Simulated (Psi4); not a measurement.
# CH4AlN (SMILES C#[N+][AlH3-]) at BP86/def2-TZVP (sweep point 4)

Aim: the vertical ionisation energy of CH4AlN at BP86/def2-TZVP (sweep point 4), from 2 runs. 

The calculation is run with Psi4 1.11.

16 further runs of the same task are left out: 11 that didn't finish, 5 set aside as unsound or not needed.

## Step 1: The molecule

CH4AlN has 7 atoms, charge 0, and is taken as a singlet. SMILES: `C#[N+][AlH3-]`. The shape comes from GFN2-xTB, which is rough for such elements, and wasn't checked as a minimum.

Bond lengths: C1–N2 1.139 Å, N2–Al3 2.000 Å, C1–H4 1.060 Å, Al3–H5 1.564 Å, Al3–H6 1.565 Å, Al3–H7 1.566 Å. Angles: C1–N2–Al3 178.2°, N2–C1–H4 179.8°, N2–Al3–H5 97.0°, N2–Al3–H6 96.3°, N2–Al3–H7 96.1°, H5–Al3–H6 118.7°, H5–Al3–H7 118.8°, H6–Al3–H7 118.7°.

## Step 2: A single-point energy at BP86/def2-TZVP (sweep point 4)

job.inp

```
memory 1600 mb

molecule m {
  C     -0.725960    -1.719500     0.228770
  N     -0.304390    -0.672260     0.076330
  Al     0.484780     1.150880    -0.155310
  H     -1.120610    -2.692910     0.372220
  H     -0.078600     1.420840    -1.589300
  H     -0.233890     1.806040     1.070950
  H      1.978670     0.706910    -0.003660
  units angstrom
  symmetry c1
}

set globals {
  basis                def2-TZVP
  puream               true
  scf_type             pk
  dft_radial_points    50
  dft_spherical_points 194
}

e_tot, wfn = energy('bp86', return_wfn=True)
```

Launch:

```console
$ psi4 -n 1 job.inp job.out
```

job.out, cut to the lines that bear on the results:

```text
[...]
  Running in c1 symmetry.
[...]
  Nuclear repulsion =   83.929207868011247
[...]
  Multiplicity = 1
[...]
  Nalpha       = 15
  Nbeta        = 15
[...]
    Number of basis functions: 123
[...]
   @RKS iter   1:  -337.43342350065222   -3.91683e-01   6.31590e-03 DIIS/ADIIS
[...]
   @RKS iter   9:  -337.70991133041434   -3.51225e-08   3.20514e-07 DIIS
[...]
    Orbital Energies [Eh]
    ---------------------
    Doubly Occupied:
       1A    -55.355245     2A    -14.089527     3A    -10.013987
       4A     -3.883625     5A     -2.489984     6A     -2.482957
       7A     -2.482944     8A     -0.919102     9A     -0.611889
      10A     -0.485051    11A     -0.402061    12A     -0.402053
      13A     -0.315156    14A     -0.236671    15A     -0.236561
[...]
  @RKS Final Energy:  -337.70991133041434
   => Energetics <=
    Nuclear Repulsion Energy =             83.9292078680112468
    One-Electron Energy =                -631.3036429044207125
    Two-Electron Energy =                 242.0954641121670647
    DFT Exchange-Correlation Energy =     -32.4309404061718780
    Empirical Dispersion Energy =           0.0000000000000000
    VV10 Nonlocal Energy =                  0.0000000000000000
    Total Energy =                       -337.7099113304143430
[...]
 Multipole Moments:
 ------------------------------------------------------------------------------------
     Multipole            Electronic (a.u.)      Nuclear  (a.u.)        Total (a.u.)
 ------------------------------------------------------------------------------------
 L = 1.  Multiply by 2.5417464519 to convert [e a0] to [Debye]
 Dipole X            :         -0.9181198            0.0303027           -0.8878171
 Dipole Y            :         -2.1134322           -0.0136428           -2.1270750
 Dipole Z            :          0.2602725            0.0294718            0.2897443
 Magnitude           :                                                    2.3230624
[...]
```

Run time: 6.3 s. Hardware: 1 thread of Intel Xeon Platinum 8488C (Sapphire Rapids), shared host; peak memory 0.75 GiB.

## Step 3: The doublet cation, same level

input.inp

```
memory 1.6 GB

molecule mol {
  1 2
  C     -0.725960    -1.719500     0.228770
  N     -0.304390    -0.672260     0.076330
  Al     0.484780     1.150880    -0.155310
  H     -1.120610    -2.692910     0.372220
  H     -0.078600     1.420840    -1.589300
  H     -0.233890     1.806040     1.070950
  H      1.978670     0.706910    -0.003660
  units angstrom
  symmetry c1
}

set {
  basis                   def2-TZVP
  reference               uks
  puream                  true
  scf_type                pk
  dft_radial_points       50
  dft_spherical_points    194
  maxiter                 100
  d_convergence           1e-06
  soscf                   true
  soscf_start_convergence 0.001
}

E, wfn = energy("bp86", return_wfn=True)
```

Launch:

```console
$ psi4 input.inp input.out -n 1
```

input.out, cut to the lines that bear on the results:

```text
[...]
  Running in c1 symmetry.
[...]
  Nuclear repulsion =   83.929207868011247
[...]
  Multiplicity = 2
[...]
  Nalpha       = 15
  Nbeta        = 14
[...]
    Number of basis functions: 123
[...]
   @UKS iter   1:  -337.13825752612331   -9.65170e-02   5.87425e-03 ADIIS/DIIS
[...]
   @UKS iter  20:  -337.34808294831691   -2.27384e-08   9.84000e-07 SOKS, nmicro=conv
[...]
   @S^2 Observed:                7.582940514E-01
[...]
    Orbital Energies [Eh]
    ---------------------
    Alpha Occupied:
       1A    -55.633617     2A    -14.275945     3A    -10.209608
       4A     -4.159280     5A     -2.764396     6A     -2.763091
       7A     -2.756124     8A     -1.108334     9A     -0.785075
      10A     -0.699553    11A     -0.597162    12A     -0.594346
      13A     -0.585967    14A     -0.547866    15A     -0.461683
    Alpha Virtual:
      16A     -0.280779    17A     -0.276733    18A     -0.218389
      19A     -0.162990    20A     -0.146724    21A     -0.146517
      22A     -0.115525    23A     -0.095912    24A     -0.065166
      25A     -0.051362    26A     -0.033035    27A     -0.018419
[...]
  @UKS Final Energy:  -337.34808294831691
   => Energetics <=
    Nuclear Repulsion Energy =             83.9292078680112468
    One-Electron Energy =                -624.3223635051817837
    Two-Electron Energy =                 235.1886298904416890
    DFT Exchange-Correlation Energy =     -32.1435572015880169
    Empirical Dispersion Energy =           0.0000000000000000
    VV10 Nonlocal Energy =                  0.0000000000000000
    Total Energy =                       -337.3480829483169146
[...]
 Multipole Moments:
 ------------------------------------------------------------------------------------
     Multipole            Electronic (a.u.)      Nuclear  (a.u.)        Total (a.u.)
 ------------------------------------------------------------------------------------
 L = 1.  Multiply by 2.5417464519 to convert [e a0] to [Debye]
 Dipole X            :         -1.1164371            0.0303027           -1.0861344
 Dipole Y            :         -0.4284233           -0.0136428           -0.4420662
 Dipole Z            :         -1.8489928            0.0294718           -1.8195210
 Magnitude           :                                                    2.1646633
[...]
```

It took 49 s on 1 thread of Intel Xeon Platinum 8488C (Sapphire Rapids), shared host; peak memory 0.75 GiB.

## Step 4: What came out

Level: BP86/def2-TZVP (sweep point 4).

| quantity | value |
| --- | --- |
| singlet CH4AlN: total energy | -337.70991 Eh |
| singlet CH4AlN: dipole moment | 5.90 D |
| singlet CH4AlN: HOMO energy | -6.44 eV |
| singlet CH4AlN: LUMO energy | -2.56 eV |
| singlet CH4AlN: HOMO–LUMO gap | 3.87 eV |
| doublet cation: total energy | -337.34808 Eh |
| doublet cation: HOMO energy (highest over α and β) | -12.56 eV |
| doublet cation: LUMO energy (lowest over α and β) | -12.38 eV |
| doublet cation: ⟨S²⟩ | 0.758 |
| vertical ionisation energy (to the doublet cation) | 9.846 eV |

In words: Removing an electron at fixed nuclei costs 9.85 eV (950 kJ/mol). −ε(HOMO) before ionisation, 6.44 eV, is 3.41 eV below this ionisation energy.
